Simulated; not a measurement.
Born–Oppenheimer molecular dynamics of BClFH$_{3}$ (6 atoms, charge 0, multiplicity 1). It starts at the highest image of a converged band, a first-order saddle point between two minima.

The calculation used an electronic-structure code, UKS PBE-D4/def2-SVPD.

```yaml
ensemble: NVE (velocity Verlet)
time_step: 0.5 fs
steps_asked: 200
starting_velocities_drawn_for: 300 K
seed: 7129
```

Frames 2.5 fs apart, positions in Å, forces in eV/Å.

Velocities at 35.0 fs (Å/ps):

```
B -5.52 -3.06 1.70
F 8.66 9.23 -3.11
H -3.28 -12.26 22.78
H -1.39 -17.39 1.91
H 2.63 9.87 -1.03
Cl -2.90 -3.45 0.47
```

```xyz
6
Properties=species:S:1:pos:R:3:forces:R:3 time_fs=35.0 energy_less_start_eV=-0.130 T=553
B -0.450 -0.208 -0.340 -0.33 0.79 0.54
F 1.111 0.959 0.069 0.34 0.37 -0.32
H -0.084 -0.711 -1.315 0.49 -0.56 -1.03
H -1.249 0.652 -0.250 -0.50 0.59 -0.35
H 1.329 0.541 0.891 -0.07 -0.05 0.03
Cl -0.277 -1.040 1.196 0.07 -1.15 1.13
6
Properties=species:S:1:pos:R:3:forces:R:3 time_fs=37.5 energy_less_start_eV=-0.161 T=612
B -0.464 -0.214 -0.334 -0.08 0.29 0.25
F 1.133 0.982 0.061 0.24 0.23 -0.17
H -0.076 -0.759 -1.292 0.37 -0.30 -0.81
H -1.271 0.631 -0.256 -0.57 0.77 -0.35
H 1.333 0.565 0.889 -0.07 0.00 -0.06
Cl -0.284 -1.050 1.199 0.12 -0.98 1.14
6
Properties=species:S:1:pos:R:3:forces:R:3 time_fs=40.0 energy_less_start_eV=-0.207 T=701
B -0.479 -0.218 -0.327 -0.17 0.03 -0.91
F 1.156 1.006 0.052 0.12 0.14 -0.12
H -0.049 -0.822 -1.313 -0.18 0.52 0.37
H -1.322 0.651 -0.282 0.18 0.04 -0.32
H 1.333 0.588 0.883 -0.04 0.01 -0.05
Cl -0.291 -1.061 1.203 0.10 -0.73 1.03
6
Properties=species:S:1:pos:R:3:forces:R:3 time_fs=42.5 energy_less_start_eV=-0.182 T=654
B -0.496 -0.222 -0.325 -0.35 0.01 -1.28
F 1.179 1.031 0.043 0.01 0.10 -0.15
H -0.031 -0.856 -1.316 -0.42 0.85 0.78
H -1.364 0.673 -0.327 0.72 -0.53 -0.17
H 1.331 0.611 0.875 0.00 -0.02 0.04
Cl -0.298 -1.074 1.209 0.04 -0.42 0.79
6
Properties=species:S:1:pos:R:3:forces:R:3 time_fs=45.0 energy_less_start_eV=-0.237 T=759
B -0.514 -0.225 -0.329 -0.32 -0.02 -0.64
F 1.202 1.056 0.033 -0.04 0.03 -0.06
H -0.036 -0.843 -1.277 -0.17 0.49 0.21
H -1.366 0.668 -0.382 0.56 -0.41 0.03
H 1.329 0.634 0.868 0.01 0.00 -0.01
Cl -0.304 -1.087 1.216 -0.04 -0.09 0.46
6
Properties=species:S:1:pos:R:3:forces:R:3 time_fs=47.5 energy_less_start_eV=-0.230 T=746
B -0.533 -0.229 -0.337 -0.06 -0.20 0.67
F 1.226 1.082 0.024 -0.06 -0.04 0.05
H -0.050 -0.802 -1.228 0.45 -0.32 -0.92
H -1.338 0.641 -0.435 -0.19 0.33 0.18
H 1.327 0.656 0.861 0.01 0.03 -0.07
Cl -0.311 -1.100 1.224 -0.14 0.21 0.10
6
Properties=species:S:1:pos:R:3:forces:R:3 time_fs=50.0 energy_less_start_eV=-0.194 T=677
B -0.553 -0.235 -0.341 0.46 -0.73 0.91
F 1.249 1.107 0.014 -0.09 -0.02 0.02
H -0.039 -0.778 -1.230 0.51 -0.46 -0.94
H -1.320 0.633 -0.478 -0.68 0.77 0.26
H 1.326 0.679 0.851 0.03 0.00 0.00
Cl -0.318 -1.113 1.232 -0.23 0.45 -0.25
6
Properties=species:S:1:pos:R:3:forces:R:3 time_fs=52.5 energy_less_start_eV=-0.213 T=711
B -0.571 -0.244 -0.341 0.71 -0.76 -0.19
F 1.271 1.132 0.004 -0.11 -0.01 0.01
H -0.002 -0.777 -1.281 -0.20 0.12 0.25
H -1.337 0.665 -0.505 -0.17 0.07 0.43
H 1.326 0.703 0.840 0.05 -0.02 0.05
Cl -0.326 -1.125 1.240 -0.28 0.60 -0.54
6
Properties=species:S:1:pos:R:3:forces:R:3 time_fs=55.0 energy_less_start_eV=-0.149 T=590
B -0.584 -0.257 -0.342 0.55 -0.29 -0.75
F 1.294 1.157 -0.005 -0.10 -0.07 0.11
H 0.025 -0.771 -1.320 -0.62 0.37 0.90
H -1.365 0.700 -0.507 0.41 -0.72 0.53
H 1.330 0.726 0.831 0.06 0.03 -0.03
Cl -0.334 -1.137 1.246 -0.30 0.68 -0.76
6
Properties=species:S:1:pos:R:3:forces:R:3 time_fs=57.5 energy_less_start_eV=-0.168 T=625
B -0.595 -0.272 -0.346 0.33 0.01 -0.19
F 1.316 1.182 -0.015 -0.10 -0.07 0.12
H 0.018 -0.745 -1.311 -0.42 0.11 0.56
H -1.371 0.696 -0.478 0.41 -0.78 0.45
H 1.337 0.750 0.821 0.06 0.03 -0.03
Cl -0.342 -1.147 1.252 -0.28 0.70 -0.91
6
Properties=species:S:1:pos:R:3:forces:R:3 time_fs=60.0 energy_less_start_eV=-0.193 T=673
B -0.604 -0.286 -0.351 0.16 -0.09 1.21
F 1.338 1.206 -0.023 -0.09 -0.04 0.03
H -0.011 -0.714 -1.272 0.29 -0.46 -0.55
H -1.355 0.649 -0.423 -0.18 -0.06 0.25
H 1.347 0.775 0.810 0.05 -0.02 0.06
Cl -0.351 -1.155 1.256 -0.23 0.66 -1.00
6
Properties=species:S:1:pos:R:3:forces:R:3 time_fs=62.5 energy_less_start_eV=-0.165 T=621
B -0.611 -0.302 -0.350 0.40 -0.56 1.78
F 1.359 1.231 -0.032 -0.09 -0.07 0.08
H -0.026 -0.709 -1.262 0.52 -0.61 -0.95
H -1.350 0.599 -0.352 -0.74 0.69 0.06
H 1.361 0.799 0.802 0.05 0.00 0.01
Cl -0.360 -1.163 1.258 -0.14 0.54 -0.98
```

Of the whole run (100 fs, mean temperature of the second half 619 K): The conserved energy stayed within 0.16 meV per atom of its start (net change 0.074 meV per atom), so the integration is sound. The system heated up, since it started high on the potential surface and ran downhill. A run of 0.1 ps of so small a system gives no equilibrium averages. The orbitals stay closed-shell, which can raise the energy where a bond breaks towards radicals; this wasn't checked here.

The run took 4.5 min on 2 threads of Arm Neoverse V2, on a shared host, peak memory 0.17 GiB.
